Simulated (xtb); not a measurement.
Harmonic IR lines of one isomer of C₄H₆, unscaled. Calculation: GFN2-xTB (xtb).

| wavenumber (cm⁻¹) | relative intensity |
|---|---|
| 696 | 19 |
| 864 | 5.2 |
| 964 | 4.8 |
| 1198 | 3.2 |
| 2997 | 100 |
| 3003 | 36 |
| 3108 | 32 |
| 3127 | 56 |

Task: Identify which structure gives these lines.
(A) `C=C=CC`
(B) `C#CCC`
(C) `CC#CC`
(D) `C1=CCC1`

Result: D, `C1=CCC1`
